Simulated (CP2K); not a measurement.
# UPBE-D3(0)/TZV2P-GTH (core potential, ngrids 5) run of O2F (SMILES [O]OF), part 2 of 2

CP2K 2026.2. Earlier steps stand in the parts before.

**3. The quartet at the same level**

The input, qs.inp:

```
&GLOBAL
  PROJECT_NAME qs
  RUN_TYPE ENERGY_FORCE
  PRINT_LEVEL MEDIUM
&END
&FORCE_EVAL
  METHOD QS
  &DFT
    BASIS_SET_FILE_NAME GTH_BASIS_SETS
    POTENTIAL_FILE_NAME GTH_POTENTIALS
    CHARGE 0
    MULTIPLICITY 4
    UNRESTRICTED_KOHN_SHAM T
    &QS
      METHOD GAPW_XC
      EPS_DEFAULT 1.0E-10
    &END
    &MGRID
      CUTOFF 280
      REL_CUTOFF 60
      NGRIDS 5
    &END
    &POISSON
      PERIODIC NONE
      POISSON_SOLVER MULTIPOLE
    &END
    &SCF
      SCF_GUESS ATOMIC
      EPS_SCF 1.0E-06
      MAX_SCF 40
      &OT ON
        MINIMIZER DIIS
        PRECONDITIONER FULL_ALL
      &END
      &OUTER_SCF
        EPS_SCF 1.0E-06
        MAX_SCF 2
      &END
    &END
    &XC
      &XC_FUNCTIONAL
        &GGA_X_PBE
        &END
        &GGA_C_PBE
        &END
      &END
      &VDW_POTENTIAL
        POTENTIAL_TYPE PAIR_POTENTIAL
        &PAIR_POTENTIAL
          TYPE DFTD3
          PARAMETER_FILE_NAME dftd3.dat
          REFERENCE_FUNCTIONAL PBE
          R_CUTOFF 15
        &END
      &END
    &END
    &PRINT
      &MOMENTS
        PERIODIC F
        REFERENCE COM
        MAX_MOMENT 1
      &END
      &MO_CUBES
        NLUMO 2
        NHOMO -1
        WRITE_CUBE F
      &END
      &HIRSHFELD OFF
      &END
      &EEQ_CHARGES ON
      &END
      &OVERLAP_CONDITION ON
      &END
      &KINETIC_ENERGY ON
      &END
    &END
  &END
  &SUBSYS
    &CELL
      ABC [angstrom] 9 7.8 8.1
      PERIODIC NONE
    &END
    &COORD
      O      5.500025     3.503345     4.596200
      O      4.699895     4.296655     4.241890
      F      3.499975     3.596355     3.503800
    &END
    &KIND O
      BASIS_SET TZV2P-GTH-q6
      POTENTIAL GTH-PBE-q6
    &END
    &KIND F
      BASIS_SET TZV2P-GTH-q7
      POTENTIAL GTH-PBE-q7
    &END
  &END
  &PRINT
    &FORCES ON
    &END
  &END
&END
```

Started as:

```bash
$ OMP_NUM_THREADS=1 cp2k.psmp qs.inp > qs.out
```

Standard output:

```text
CP2K| version string:                                       CP2K version 2026.2
 CP2K| Input file name                                                    qs.inp

 GLOBAL| Basis set file name                                      GTH_BASIS_SETS
 GLOBAL| Potential file name                                      GTH_POTENTIALS
 GLOBAL| Coordinate file name                                      __STD_INPUT__
 GLOBAL| Method name                                                        CP2K
 GLOBAL| Project name                                                         qs
 GLOBAL| Run type                                                   ENERGY_FORCE
 GLOBAL| FFT library                                                       FFTW3
 GLOBAL| Diagonalization library                                       ScaLAPACK
 GLOBAL| Global print level                                               MEDIUM
 GLOBAL| Total number of message passing processes                             1
 GLOBAL| Number of threads for this process                                    1
 GLOBAL| CPU model name                                                  UNKNOWN

 CELL| Volume [angstrom^3]:                                           568.620000
 CELL| Vector a [angstrom]:       9.000     0.000     0.000   |a| =     9.000000
 CELL| Vector b [angstrom]:       0.000     7.800     0.000   |b| =     7.800000
 CELL| Vector c [angstrom]:       0.000     0.000     8.100   |c| =     8.100000
 CELL| Angle (b,c), alpha [degree]:                                    90.000000
 CELL| Angle (a,c), beta  [degree]:                                    90.000000
 CELL| Angle (a,b), gamma [degree]:                                    90.000000
 CELL| Numerically orthorhombic:                                             YES
 CELL| Periodicity                                                          NONE

 GENERATE|  Preliminary Number of Bonds generated:                             0
 GENERATE|  Achieved consistency in connectivity generation.

 PW_GRID| Information for grid number                                          1
 PW_GRID| Cutoff [a.u.]                                                     39.3
 PW_GRID| spherical cutoff:                                                   NO
 PW_GRID|   Bounds   1              0      49                Points:          50
 PW_GRID|   Bounds   2              0      49                Points:          50
 PW_GRID|   Bounds   3              0      49                Points:          50
 PW_GRID| Volume element (a.u.^3)  0.3070E-01     Volume (a.u.^3)      3837.2380
 PW_GRID| Grid span                                                    HALFSPACE

 DFT| Spin unrestricted (spin-polarized) Kohn-Sham calculation               UKS
 DFT| Multiplicity                                                             4
 DFT| Number of spin states                                                    2
 DFT| Charge                                                                   0
 DFT| Self-interaction correction (SIC)                                       NO
 DFT| Cutoffs: density                                              1.000000E-10
 DFT|          gradient                                             1.000000E-10
 DFT|          tau                                                  1.000000E-10
 DFT|          cutoff_smoothing_range                               0.000000E+00
 DFT| XC density smoothing                                                  NONE
 DFT| XC derivatives                                                          PW

 FUNCTIONAL| GGA_X_PBE:
 FUNCTIONAL| {scale=1.000, spin-polarized}
 FUNCTIONAL| GGA_C_PBE:
 FUNCTIONAL| {scale=1.000, spin-polarized}

 vdW POTENTIAL|                                                   Pair Potential
 vdW POTENTIAL|          DFT-D3 (Version 3.1)
 vdW POTENTIAL|          Potential Form: S. Grimme et al, JCP 132: 154104 (2010)
 vdW POTENTIAL|          Zero Damping
 vdW POTENTIAL|          Cutoff Radius [Bohr]:                             28.35
 vdW POTENTIAL|          s6 Scaling Factor:                               1.0000
 vdW POTENTIAL|          sr6 Scaling Factor:                              1.2170
 vdW POTENTIAL|          s8 Scaling Factor:                               0.7220
 vdW POTENTIAL|          Cutoff for CN calculation:                   0.1000E-05

 QS| Method:                                                             GAPW_XC
 QS| Density plane wave grid type                        NON-SPHERICAL FULLSPACE
 QS| Number of grid levels:                                                    5
 QS| Density cutoff [a.u.]:                                                140.0
 QS| Multi grid cutoff [a.u.]: 1) grid level                               140.0
 QS|                           2) grid level                                46.7
 QS|                           3) grid level                                15.6
 QS|                           4) grid level                                 5.2
 QS|                           5) grid level                                 1.7
 QS| Grid level progression factor:                                          3.0
 QS| Relative density cutoff [a.u.]:                                        30.0
 QS| Interaction thresholds: eps_pgf_orb:                                1.0E-05
 QS|                         eps_filter_matrix:                          0.0E+00
 QS|                         eps_core_charge:                            1.0E-12
 QS|                         eps_rho_gspace:                             1.0E-10
[... 188 lines left out ...]
  Decoupling Energy:                                               0.0013747367
[... 3 lines left out ...]
  Decoupling Energy:                                               0.0001693105
[... 3 lines left out ...]
  Decoupling Energy:                                               0.0000941667
[... 3 lines left out ...]
  Decoupling Energy:                                               0.0000518889
[... 3 lines left out ...]
  Decoupling Energy:                                               0.0000412334
[... 3 lines left out ...]
  Decoupling Energy:                                               0.0000397192
[... 3 lines left out ...]
  Decoupling Energy:                                               0.0000363987
[... 3 lines left out ...]
  Decoupling Energy:                                               0.0000317476
[... 3 lines left out ...]
  Decoupling Energy:                                               0.0000304711
[... 3 lines left out ...]
  Decoupling Energy:                                               0.0000375624
[... 3 lines left out ...]
  Decoupling Energy:                                               0.0000491855
[... 3 lines left out ...]
  Decoupling Energy:                                               0.0000770754
[... 3 lines left out ...]
  Decoupling Energy:                                               0.0000504741
[... 3 lines left out ...]
  Decoupling Energy:                                               0.0000694224
[... 3 lines left out ...]
  Decoupling Energy:                                               0.0000927411
[... 3 lines left out ...]
  Decoupling Energy:                                               0.0001042395
[... 3 lines left out ...]
  Decoupling Energy:                                               0.0001093050
[... 3 lines left out ...]
  Decoupling Energy:                                               0.0001060974
[... 3 lines left out ...]
  Decoupling Energy:                                               0.0001072014
[... 3 lines left out ...]
  Decoupling Energy:                                               0.0001073024
[... 13 lines left out ...]
  Core Hamiltonian energy:                                     41.88196663676894
[... 1 line left out ...]
  Exchange-correlation energy:                                -10.35430708163863
[... 4 lines left out ...]
  Total energy:                                               -55.98412509317598
[... 14 lines left out ...]
  Step     Update method      Time    Convergence         Total energy    Change
[... 3 lines left out ...]
  Decoupling Energy:                                               0.0001064892
[... 3 lines left out ...]
  Decoupling Energy:                                               0.0001065665
[... 3 lines left out ...]
  Decoupling Energy:                                               0.0001065614
[... 3 lines left out ...]
  Decoupling Energy:                                               0.0001066171
[... 3 lines left out ...]
  Decoupling Energy:                                               0.0001066010
[... 2 lines left out ...]
  *** SCF run converged in    10 steps ***

  Electronic density on regular grids:        -18.9999917329        0.0000082671
  Core density on regular grids:               18.9999999998       -0.0000000002
  Total charge density on r-space grids:        0.0000082669
  Total charge density g-space grids:           0.0000082669

  Overlap energy of the core charge distribution:               0.00000000176049
  Self energy of the core charge distribution:               -147.36484688036060
  Core Hamiltonian energy:                                     41.88262699949875
  Hartree energy:                                              61.03661974082566
  Exchange-correlation energy:                                -10.35429982508684
  Dispersion energy:                                           -0.00011645053098

  GAPW_XC| Exc from hard and soft atomic rho1:                 -1.18420632468365

  Total energy:                                               -55.98422273857717

  outer SCF iter =    2 RMS gradient =   0.79E-06 energy =        -55.9842227386
  outer SCF loop converged in   2 iterations or   50 steps

  Integrated spin density:                                          2.9999989570
  Integrated absolute spin density:                                 3.0359407958
  Ideal and single determinant S**2 :                    3.750000       3.757009

 !-----------------------------------------------------------------------------!
                     Mulliken Population Analysis

 #  Atom  Element  Kind  Atomic population (alpha,beta) Net charge  Spin moment
       1     O        1         3.523628     2.406624     0.069748     1.117005
       2     O        1         3.503803     2.406735     0.089463     1.097068
       3     F        2         3.972569     3.186642    -0.159211     0.785928
 # Total charge and spin       11.000000     8.000000     0.000000     3.000000

 !-----------------------------------------------------------------------------!
 EEQ| Molecular solver time[s]                                             0.000

 EEQ Charges (Parametrization 2019 (Molecules))

 #     Atom  Element     Kind            Atomic Charge
          1      O          1                  -0.0689
          2      O          1                   0.0839
          3      F          2                  -0.0150
  Electronic kinetic energy:                                  44.03815962835756

 ELECTRIC/MAGNETIC MOMENTS
  Reference Point [Bohr]              8.51114616      7.15616734      7.70645686
  Charges
    Electronic=    -19.00000000    Core=    19.00000000    Total=     0.00000000
  Dipoles are based on the traditional operator.
  Dipole moment [Debye]
    X=  0.1067528E+01 Y=  0.2273323E+00 Z=  0.6140444E+00  Total=      1.2523364

  Eigenvalues of the occupied subspace spin            1
 ---------------------------------------------
      -1.28606958     -1.09261119     -0.78411927     -0.58653925
      -0.54648548     -0.54228062     -0.39580364     -0.36834137
      -0.35715071     -0.26642550     -0.20800067
 Fermi Energy [eV] :   -5.659986

  Eigenvalues of the occupied subspace spin            2
 ---------------------------------------------
      -1.23308712     -1.03107203     -0.70773779     -0.51120144
      -0.48100631     -0.47049235     -0.33438028     -0.33199651
 Fermi Energy [eV] :   -9.034084

  Using OT eigensolver for additional unoccupied orbitals spin            1
  Lowest Eigenvalues of the unoccupied subspace spin            1
 -----------------------------------------------------
 WARNING : did not converge in ot_eigensolver
 number of iterations          299  exceeded maximum
 current gradient / target gradient   8.7527729112510714E-004  /    1.0000000000000001E-005
       0.11421757      0.20109510

  Using OT eigensolver for additional unoccupied orbitals spin            2
  Lowest Eigenvalues of the unoccupied subspace spin            2
 -----------------------------------------------------
 OT| Eigensolver reached convergence in 203 iterations
      -0.27618004     -0.17212047

 HOMO - LUMO gap [eV] :    8.768004
 HOMO - LUMO gap [eV] :    1.518843
  Decoupling Energy:                                               0.0001066023

 ENERGY| Total FORCE_EVAL ( QS ) energy [hartree]            -55.984222738748784

 FORCES| Atomic forces [hartree/bohr]
 FORCES|   Atom     x               y               z               |f|
 FORCES|      1  7.71138276E-02 -7.04903701E-02  3.47111860E-02   1.10092239E-01
 FORCES|      2  5.50823996E-02  1.43152958E-01  4.64985445E-02   1.60277742E-01
 FORCES|      3 -1.28790035E-01 -7.95030477E-02 -7.77468710E-02   1.70153412E-01
 FORCES| Sum     3.40619238E-03 -6.84046022E-03  3.46285954E-03
 FORCES| Total atomic force                                       8.38960302E-03

 MEMORY| Estimated peak process memory [MiB]                                 486

 -------------------------------------------------------------------------------
 ----                             MULTIGRID INFO                            ----
 -------------------------------------------------------------------------------
 count for grid        1:          19020          cutoff [a.u.]          140.00
 count for grid        2:           4090          cutoff [a.u.]           46.67
 count for grid        3:            792          cutoff [a.u.]           15.56
 count for grid        4:             30          cutoff [a.u.]            5.19
 count for grid        5:              0          cutoff [a.u.]            1.73
 total gridlevel count  :          23932

 -------------------------------------------------------------------------------
 -                                                                             -
 -                                T I M I N G                                  -
 -                                                                             -
 -------------------------------------------------------------------------------
 SUBROUTINE                       CALLS  ASD         SELF TIME        TOTAL TIME
                                MAXIMUM       AVERAGE  MAXIMUM  AVERAGE  MAXIMUM
 CP2K                                 1  1.0    0.012    0.012   39.770   39.770
 qs_forces                            1  2.0    0.000    0.000   39.552   39.552
 qs_energies                          1  3.0    0.000    0.000   38.957   38.957
 scf_env_do_scf                       1  4.0    0.000    0.000   37.192   37.192
 scf_env_do_scf_inner_loop           50  5.0    0.003    0.003   35.984   35.984
 rebuild_ks_matrix                   51  6.9    0.000    0.000   29.498   29.498
 qs_ks_build_kohn_sham_matrix        51  7.9    0.006    0.006   29.498   29.498
 qs_ks_update_qs_env                 52  6.0    0.000    0.000   28.908   28.908
 qs_vxc_create                       51  8.9    0.001    0.001   20.892   20.892
 xc_vxc_pw_create                    51  9.9    0.310    0.310   20.892   20.892
 fft_wrap_pw1pw2                   3010 10.9    0.034    0.034   20.154   20.154
 fft_wrap_pw1pw2_140               1378 12.4    0.166    0.166   19.243   19.243
 xc_rho_set_and_dset_create          51 10.9    0.294    0.294   13.402   13.402
 fft3d_s                           3011 12.9   12.689   12.689   12.702   12.702
 xc_functional_eval                 714 11.1    0.002    0.002    9.507    9.507
 -------------------------------------------------------------------------------

 -------------------------------------------------------------------------------
```

Wall time 40 s (1 thread of Arm Neoverse V2, shared host); peak memory 0.47 GiB.

Atomic charges (e):

```tsv
atom	Mulliken
O1	+0.070
O2	+0.089
F3	-0.159
```

**4. Summary of results**

What follows sums up all 2 parts.

Level: UPBE-D3(0)/TZV2P-GTH (core potential, ngrids 5).

```
                                        quantity         value
                           doublet: total energy  -56.09408 Eh
                          doublet: dipole moment        1.58 D
     doublet: HOMO energy (highest over α and β)      -7.46 eV
      doublet: LUMO energy (lowest over α and β)      -5.44 eV
                      doublet: dispersion energy  -0.31 kJ/mol
                                   doublet: ⟨S²⟩         0.755
                           quartet: total energy  -55.98422 Eh
                          quartet: dipole moment        1.25 D
     quartet: HOMO energy (highest over α and β)      -5.66 eV
                      quartet: dispersion energy  -0.31 kJ/mol
                                   quartet: ⟨S²⟩         3.757
               quartet: largest force on an atom    8.750 eV/Å
vertical energy of the quartet above the doublet      2.989 eV
```

What this shows: At this shape the quartet lies 2.99 eV (69 kcal/mol) above the doublet.
